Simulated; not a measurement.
System: spinel ZnGa2O4. Method: RPBE (plane waves, PAW).

Settings: plane-wave cutoff 520 eV, 8×8×8 k mesh, Fermi–Dirac smearing 0.01 eV, scalar-relativistic PAW data made under PBE.

Shape and atoms are relaxed at each volume.

Pressure at four volumes; x = ln(V/11.078 Å³). One pressure is withheld.

```csv
V (Å³/atom),x,P (GPa)
10.635,-0.0408,6.95
11.078,0.0000,0.00
11.299,0.0198,-2.94
11.521,0.0392,?
```

**Question.** Pass a parabola P(x) through the three rows shown, estimate the bulk modulus and its pressure derivative near zero pressure, and predict the withheld pressure.

**Answer.** Slopes between the rows: (0.00 − (6.95))/(0.0000 − (-0.0408)) = -170.34 and (-2.94 − (0.00))/(0.0198 − (0.0000)) = -148.48 GPa. Their difference over the span 0.0606 is c = 21.86/0.0606 = 360.7 GPa, so P(x) = 6.95 + (-170.34)(x − (-0.0408)) + 360.7 (x − (-0.0408))(x − (0.0000)). At the middle row B = −dP/dx = −[-170.34 + 360.7 × 0.0408] = 155.6 GPa, and B′ = dB/dP = 2c/B = 4.6. At x = 0.0392 the parabola gives -5.55 GPa; the run gives -5.56 GPa. The Birch–Murnaghan fit to the energies at all volumes has B0 = 155 GPa and B′ = 4.5.

Note: the bulk modulus comes from volumes at which shape and atoms were relaxed.

The program is a first-principles code.
